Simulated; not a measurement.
## Four-centre ligand exchange

Start structure (Si$_{2}$NH$_{9}$, singlet), relaxed at PBE0-D4/def2-TZVP:

| atom | x (Å) | y (Å) | z (Å) |
| --- | --- | --- | --- |
| Si1 | 0.0395 | -0.2752 | 0.1873 |
| H2 | 1.3784 | 0.3264 | -0.0361 |
| H3 | -0.5829 | -0.6697 | -1.1017 |
| H4 | -0.8404 | 0.6596 | 0.9332 |
| Si5 | 0.3176 | -2.2107 | 1.4849 |
| H6 | 0.2432 | 2.2733 | -2.3814 |
| N7 | -0.3310 | 2.3035 | -1.5477 |
| H8 | 0.9434 | -1.8920 | 2.7992 |
| H9 | -0.9916 | -2.8702 | 1.7531 |
| H10 | 1.1916 | -3.2001 | 0.7935 |
| H11 | -0.0761 | 3.1399 | -1.0367 |
| H12 | -1.2918 | 2.4150 | -1.8475 |

The step: Si₂H₆ ([SiH3][SiH3]) + NH₃ → Si₂NH₇ ([NH2][SiH2][SiH3]) + H₂; bonds formed: Si1–N7, H2–H6; bonds broken: Si1–H2, H6–N7. Program: an electronic-structure code. Basis: def2-TZVPP and def2-QZVPP. Cores are frozen in the correlated methods. Extrapolation: Hartree–Fock as exp(−7.88 √X), correlation as X^−2.97. Energies below are by CCSD(T) at an estimated basis limit (MP2 extrapolated from triple and quadruple zeta, plus CCSD(T) − MP2 in triple zeta).

Q: What are the electronic barrier and the energy of the step, from the start structure to the end structure? (Judge from chemistry; the value comes from the calculation.)

A: The calculation gives: Barrier 44.14 kcal/mol; step energy -2.85 kcal/mol (downhill); reverse barrier, their difference, 46.99 kcal/mol. Barrier and step energy count from the start structure, the reverse barrier from the end structure.

The saddle point: One imaginary mode of 1231i cm⁻¹.
```tsv
pair	start (Å)	saddle (Å)	end (Å)
Si1–N7	3.13	1.88	1.73
H2–H6	3.25	1.20	0.75
Si1–H2	1.48	1.96	4.28
H6–N7	1.01	1.18	2.72
```

Zero-point energy (harmonic, PBE0-D4): ZPE is 53.22 kcal/mol at the start and 51.31 kcal/mol at the saddle, so the barrier goes from 44.14 to 42.22 kcal/mol.

No T1 diagnostic of these runs exceeds 0.013.

Labels in which every atom is bracketed show which atoms are joined, not bond orders.

For scale, one of the runs: CCSD(T)/def2-TZVPP, 241 basis functions (an equivalent command: `dft run in.yaml --threads 4`). Time: 110 s of wall clock on 4 CPU threads; the host was shared. Peak host memory: 4.3 GiB.
